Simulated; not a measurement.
## H3O2Si+: structure from calculated spectroscopic constants

These gas-phase data were calculated for one isomer of H3O2Si+ at B3LYP-D3(BJ)/def2-SVP (harmonic, unscaled wavenumbers; equilibrium rotational constants with average atomic masses):

| Quantity | Value |
| --- | --- |
| rotational constants | 36.88, 7.155, 5.993 GHz |
| all wavenumbers above 1500 cm⁻¹ | 3827, 3813, 2425 |

Candidates:

(1) `O[SiH+]O`, a singlet
(2) `O[Si][OH2+]`, a singlet

Task: Which structure fits?

Result: Candidate (1). 2 modes lie between 3300 and 4000 cm⁻¹, one for each O–H bond, while (2) has 3.

The same quantities for all candidates:

```
     rotational constants (GHz)  wavenumbers above 1500 cm⁻¹  E above the lowest, B3LYP-D3(BJ)/def2-SVP (kcal/mol)
(1)         36.88, 7.155, 5.993             3827, 3813, 2425                                                   0.0
(2)         19.09, 8.283, 5.777       3815, 3766, 3646, 1559                                                   4.6
```

Harmonic stretches to hydrogen usually lie a few per cent above observed fundamentals. Each candidate is one conformer. Programs: an electronic-structure code.

Run times: 4 timed runs behind this (inputs of 6 atoms) took 17 to 72 s of wall time each, on one thread of AMD EPYC (Zen 3). Launch command: `dft run input.yaml --threads 1 --pin off --max-ram 2610MiB --events-out events.jsonl --progress --plain --runs-dir runs`. The hosts were shared, so the times are rough. The program was a development build.
